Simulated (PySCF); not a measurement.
Isomers of C6H8, mass 80.063 u with the commonest isotopes. Method: PBE0-D3(BJ)/def2-SVP geometry optimisation, gas phase in PySCF 2.14.0. One conformer each, none proved a minimum here; rigid rotors.

Task: Order these by dipole moment, smallest first.
A. `[CH2:1]=[CH:2]/[CH:3]=[CH:4]/[CH:5]=[CH2:6]` with C1–C2–C3–C4 180°, C3–C4–C5–C6 180°
B. `[CH:1]#[C:2][CH:3]1[CH2:4][CH2:5][CH2:6]1` with C2–C3–C4–C5 -143°, C3–C4–C5–C6 19°, C4–C5–C6–C3 -19°, C2–C3–C6–C5 143° (ethynylcyclobutane)
C. `C1[C@H]2C[C@H]3[C@@H]1[C@@H]23`
D. `[CH2:1]=[CH:2][CH2:3][C:4]1=[CH:5][CH2:6]1` with C1–C2–C3–C4 122°, C2–C3–C4–C5 -1°

Result: A (0.00 D), C (0.29 D), D (0.67 D), B (0.80 D).

Task: Order these by rotational constant B, largest first.
A. `[CH2:1]=[CH:2]/[CH:3]=[CH:4]/[CH:5]=[CH2:6]` with C1–C2–C3–C4 180°, C3–C4–C5–C6 180° (hexatriene)
B. `C1[C@H]2C[C@H]3[C@@H]1[C@@H]23`
C. `[CH:1]#[C:2][CH:3]1[CH2:4][CH2:5][CH2:6]1` with C2–C3–C4–C5 -143°, C3–C4–C5–C6 19°, C4–C5–C6–C3 -19°, C2–C3–C6–C5 143°
D. `[CH2:1]=[CH:2][CH2:3][C:4]1=[CH:5][CH2:6]1` with C1–C2–C3–C4 122°, C2–C3–C4–C5 -1°

Result: B (5300 MHz), C (2329 MHz), D (1843 MHz), A (1335 MHz).

Task: Order these by rotational constant A, smallest first.
A. `[CH2:1]=[CH:2]/[CH:3]=[CH:4]/[CH:5]=[CH2:6]` with C1–C2–C3–C4 180°, C3–C4–C5–C6 180° (hexatriene)
B. `[CH:1]#[C:2][CH:3]1[CH2:4][CH2:5][CH2:6]1` with C2–C3–C4–C5 -143°, C3–C4–C5–C6 19°, C4–C5–C6–C3 -19°, C2–C3–C6–C5 143°
C. `[CH2:1]=[CH:2][CH2:3][C:4]1=[CH:5][CH2:6]1` with C1–C2–C3–C4 122°, C2–C3–C4–C5 -1°
D. `C1[C@H]2C[C@H]3[C@@H]1[C@@H]23`

Result: D (6030 MHz), B (9890 MHz), C (11658 MHz), A (26496 MHz).

| SMILES | point group | Ia (u·Å²) | Ib (u·Å²) | Ic (u·Å²) | κ | μa (D) | μb (D) | μc (D) |
| --- | --- | --- | --- | --- | --- | --- | --- | --- |
| C=CCC1=CC1 | C1 | 43.35 | 274.17 | 295.49 | -0.97 | 0.64 | 0.05 | 0.18 |
| C=C/C=C/C=C | C2h | 19.07 | 378.56 | 397.64 | -0.99 | 0.00 | 0.00 | 0.00 |
| C1[C@H]2C[C@H]3[C@@H]1[C@@H]23 | Cs | 83.81 | 95.35 | 120.08 | 0.20 | 0.00 | 0.15 | 0.25 |
| C#CC1CCC1 | Cs | 51.10 | 217.00 | 244.87 | -0.93 | 0.80 | 0.00 | 0.07 |

Run times: 4 timed runs behind this (PBE0-D3(BJ)/def2-SVP geometry optimisation; inputs of 14 atoms) needed 26 to 64 s of wall time each, on one thread of Arm Neoverse N1 (where recorded). Some hosts were shared, so the times are rough.
